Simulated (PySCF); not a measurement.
# [CH3]− (methane, ion(1-)) at RPA/SBKJC (core potential)

Aim: the vertical ionisation energy of [CH3]− (methane, ion(1-)) at RPA/SBKJC (core potential), from 2 runs. Input form: a Python script.

Program for the calculation: PySCF 2.14.0.

**1. The molecule**

[CH3]−: 4 atoms, total charge -1, spin state singlet. SMILES: `[CH3-]`. The shape is that of a GFN2-xTB optimisation.

Bond lengths: C1–H2 1.146 Å, C1–H3 1.147 Å, C1–H4 1.146 Å. Angles: H2–C1–H3 101.8°, H2–C1–H4 101.8°, H3–C1–H4 101.8°.

**2. A single-point energy at RPA/SBKJC (core potential)**

job.py

```python
from pyscf import gto, scf
from pyscf.gw.rpa import RPA

system = gto.Mole()
system.atom = 'C -0.165700 -0.175660 0.295830; H 0.142150 0.916260 0.459990; H -0.786170 -0.102480 -0.665750; H 0.809720 -0.638120 -0.090080'
system.basis = 'sbkjc'
system.verbose = 3
system.max_memory = 1860
system.ecp = {'C': 'sbkjc'}
system.charge = -1
system.build()

mf = scf.RHF(system)
mf.conv_tol = 1e-10
mf.kernel()
if not mf.converged:
    mf = mf.newton().run(mf.mo_coeff, mf.mo_occ)

rpa = RPA(mf)
rpa.kernel()
e_exx = mf.e_tot
e_tot = e_exx + rpa.e_corr
print('E(%s) = %.9f' % ('RPA', e_tot))
```

Command:

```bash
$ OMP_NUM_THREADS=1 python job.py
```

Log:

```text
converged SCF energy = -7.0800658901016

WARN: Even tempered Gaussians are generated as DF auxbasis for  C H

E(RPA) = -7.1926833485946  E_corr = -0.113628618528817  E_hf = -7.07905473006578
E(RPA) = -7.193694509
```

It took 0.81 s on 1 thread of Arm Neoverse V1, shared host; peak memory 0.12 GiB.

**3. Doublet neutral CH3, same level**

run.py

```python
from pyscf import gto, scf
from pyscf.gw.urpa import URPA

mol = gto.M(
    atom='''
C       -0.165700      -0.175660       0.295830
H        0.142150       0.916260       0.459990
H       -0.786170      -0.102480      -0.665750
H        0.809720      -0.638120      -0.090080
''',
    max_memory=1860,
    spin=1,
    verbose=4,
    basis='sbkjc',
    ecp={'C': 'sbkjc'},
    charge=0,
)

calc0 = scf.UHF(mol)
calc0.conv_tol = 1e-10
calc0.kernel()
if not calc0.converged:
    calc0 = calc0.newton().run(calc0.mo_coeff, calc0.mo_occ)

rpa = URPA(calc0)
rpa.kernel()
e_exx = calc0.e_tot
e_tot = e_exx + rpa.e_corr
print('E = %.10f Eh' % e_tot)
```

Command:

```bash
$ OMP_NUM_THREADS=1 python run.py
```

Log:

```text
PySCF version 2.14.0

[INPUT] num. atoms = 4
[INPUT] num. electrons = 7
[INPUT] charge = 0
[INPUT] spin (= nelec alpha-beta = 2S) = 1
[INPUT] symmetry False subgroup None
[INPUT] Mole.unit = angstrom
[INPUT] Symbol           X                Y                Z      unit          X                Y                Z       unit  Magmom
[INPUT]  1 C     -0.165700000000  -0.175660000000   0.295830000000 AA   -0.313127618840  -0.331949291041   0.559037679430 Bohr   0.0
[INPUT]  2 H      0.142150000000   0.916260000000   0.459990000000 AA    0.268624568607   1.731480458894   0.869255120039 Bohr   0.0
[INPUT]  3 H     -0.786170000000  -0.102480000000  -0.665750000000 AA   -1.485645987349  -0.193659133245  -1.258085167429 Bohr   0.0
[INPUT]  4 H      0.809720000000  -0.638120000000  -0.090080000000 AA    1.530149037583  -1.205872034607  -0.170226529301 Bohr   0.0

nuclear repulsion = 6.43110586140929
number of shells = 10
number of NR pGTOs = 25
number of NR cGTOs = 14
basis = sbkjc
ecp = {'C': 'sbkjc'}

[... 61 lines left out ...]
converged SCF energy = -7.12685405867726  <S^2> = 0.76025911  2S+1 = 2.0102329
[... 5 lines left out ...]
WARN: Even tempered Gaussians are generated as DF auxbasis for  H C

******** <class 'pyscf.gw.urpa.URPA'> ********
nocc = (np.int64(4), np.int64(3)), nmo = (14, 14)
mem_avail = 1735.97  mem_blk = 0.00  auxlen = 69

******** <class 'pyscf.df.df.DF'> ********
auxbasis = auxmol.basis = {'H': [[0, [np.float64(5.862144), 1]], [0, [np.float64(2.931072), 1]], [0, [np.float64(1.465536), 1]], [0, [np.float64(0.732768), 1]], [0, [np.float64(0.366384), 1]]], 'C': [[0, [np.float64(7.2192), 1]], [0, [np.float64(3.6096), 1]], [0, [np.float64(1.8048), 1]], [0, [np.float64(0.9024), 1]], [0, [np.float64(0.4512), 1]], [0, [np.float64(0.2256), 1]], [1, [np.float64(7.2192), 1]], [1, [np.float64(3.6096), 1]], [1, [np.float64(1.8048), 1]], [1, [np.float64(0.9024), 1]], [1, [np.float64(0.4512), 1]], [1, [np.float64(0.2256), 1]], [2, [np.float64(7.2192), 1]], [2, [np.float64(3.6096), 1]], [2, [np.float64(1.8048), 1]], [2, [np.float64(0.9024), 1]], [2, [np.float64(0.4512), 1]], [2, [np.float64(0.2256), 1]]]}
Lowest orbital energy difference: ( 7.4725e-01,  5.9792e-01)
E(URPA) = -7.22331789524274  E_corr = -0.0960335851903043  E_hf = -7.12728431005244
E = -7.2228876439 Eh
```

It took 0.89 s on 1 thread of Arm Neoverse V1, shared host; peak memory 0.12 GiB.

**4. Summary of results**

At RPA/SBKJC (core potential):

| quantity | value |
| --- | --- |
| singlet [CH3]−: total energy | -7.19369 Eh |
| singlet [CH3]−: HOMO energy (Hartree–Fock orbitals) | -0.20 eV |
| singlet [CH3]−: LUMO energy (Hartree–Fock orbitals) | 15.54 eV |
| singlet [CH3]−: HOMO–LUMO gap (Hartree–Fock orbitals) | 15.75 eV |
| singlet [CH3]−: RPA correlation energy | -113.6 mEh |
| doublet neutral CH3: total energy | -7.22289 Eh |
| doublet neutral CH3: dipole moment (Hartree–Fock density) | 0.92 D |
| doublet neutral CH3: HOMO energy (Hartree–Fock orbitals) (highest over α and β) | -12.21 eV |
| doublet neutral CH3: LUMO energy (Hartree–Fock orbitals) (lowest over α and β) | 2.37 eV |
| doublet neutral CH3: RPA correlation energy | -96.0 mEh |
| doublet neutral CH3: ⟨S²⟩ | 0.760 |
| vertical ionisation energy (to the doublet neutral) | -0.794 eV |

What this shows: The species is unbound against losing an electron at this level, by 0.79 eV (−18.3 kcal/mol); missing correlation or diffuse functions can give that sign where the real anion is bound.
